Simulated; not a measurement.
# A small benchmark: atomisation enthalpy at 298 K

8 molecules with nitrogen; the atomisation enthalpy at 298 K in kJ/mol, computed less measured. Shapes, held fixed at every level: PBE0-D4/def2-TZVP. Flexible molecules stand in one conformer, not always the lowest. Thermal terms are harmonic and unscaled (PBE/def2-SVP, PBE0-D4/def2-TZVP); the spin-orbit lowering of the free atoms is taken from their spectra. Programs: an electronic-structure code. Measured values: Active Thermochemical Tables, CRC Handbook of Chemistry and Physics.

Levels: A = r2SCAN-D4/def2-TZVPP; B = PBE0-D4/def2-TZVPP; C = CCSD(T)/def2-TZVPP.

| molecule | from tabulated heats | A | B | C |
| --- | --- | --- | --- | --- |
| N2H (dinitrogen monohydride) | 913 | -2 | +15 | -54 |
| HOCN (cyanic acid) | 1671 | -8 | +4 | -70 |
| C3H4N2 (imidazole) | 3835 | +15 | +71 | -137 |
| C3H5N (isocyanoethane) | 3571 | -19 | +15 | -111 |
| C2H7N (dimethylamine) | 3448 | -11 | +10 | -90 |
| C4H5N (3-butenenitrile) | 4270 | -6 | +36 | -125 |
| C4H5N (cyclopropanecarbonitrile) | 4247 | 0 | +47 | -131 |
| C4H9NO (isobutyramide) | 5834 | +11 | +41 | -161 |

**Question.** Which level does best on this set, which worst, and which err to one side?

**Answer.** 
```
               level                   kind  mean error  mean absolute error  worst case
r2SCAN-D4/def2-TZVPP               meta-GGA        -2.5                  9.0       C3H5N
  PBE0-D4/def2-TZVPP          global hybrid       +29.9                 29.9      C3H4N2
  CCSD(T)/def2-TZVPP  coupled cluster or CI      -109.9                109.9      C4H9NO
```

On this set r2SCAN-D4/def2-TZVPP has the smallest mean absolute error and CCSD(T)/def2-TZVPP the largest. PBE0-D4/def2-TZVPP is too high in 8 of 8; CCSD(T)/def2-TZVPP is too low in 8 of 8. Heats of the atoms come from ATcT where it has them. For CCSD(T)/def2-TZVPP the error tends to grow with the atomisation enthalpy. Correlated wave functions converge slowly with the basis. T1 is large for N2H (0.040), so single-reference values are less sure there. Spin contamination: N2H (⟨S²⟩ up to 0.85). Open shells run unrestricted. The set is small.

Cost: 32 timed runs behind this (inputs of 3 to 15 atoms) needed 0.71 s to 2.5 min of wall time each (median 6.6 s), on 1 to 4 threads of various AMD EPYC, Arm Neoverse and Intel Xeon processors (where recorded), plus one NVIDIA H100 GPU for 4 of the runs. For example: PBE0-D4/def2-TZVPP single point (8 runs), 0.71 to 3.7 s each on 2 to 4 threads, plus one NVIDIA H100 GPU for one of the runs; PBE0-D4/def2-TZVP vibrational analysis (7 runs), 7 to 84 s each on 2 to 4 threads, plus one NVIDIA H100 GPU for one of the runs. The times give a sense of scale, and aren't a controlled comparison. Some hosts and some GPUs were shared, and the program was a development build.
